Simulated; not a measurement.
Coupled-cluster diagnostics for the cluster C₄.

Geometry of the singlet (PBE-D4/def2-TZVP):

```xyz
4

C     0.1978   -0.1702   -0.5987
C    -0.1982    0.1701    0.5986
C     0.5456   -0.1735   -1.8669
C    -0.5452    0.1735    1.8670
```

Correlated methods freeze 4 core orbitals. Another isomer (singlet) lies 0.62 eV lower at PBE0-D4/def2-TZVP; other spin states weren't run for this one.

**Question.** Estimate the CCSD(T) correlation energy, the shares of MP2 and (T), T1 and the reference's ⟨S²⟩ for: charge 0, singlet, own geometry in def2-TZVPP; and the rough time on 4 threads of Arm Neoverse V1 on a shared host.

**Answer.** 
```tsv
state	basis	correlation (eV)	MP2 share (%)	(T) share (%)	T1	⟨S²⟩ (pure)	wall time	remarks
charge 0, singlet, own geometry	def2-TZVPP	-16.181	88.4	6.5	0.028	0.00 (0.00)	11 s	large T1, restricted SCF unstable
```
Customary marks for T1 are 0.02 (closed shells), 0.045 (open shells) and about 0.05 (3d metals). T1 exceeds 0.02 in 1 of 1 rows and 0.045 in 0; the higher it lies, the less the single-reference result can be trusted.
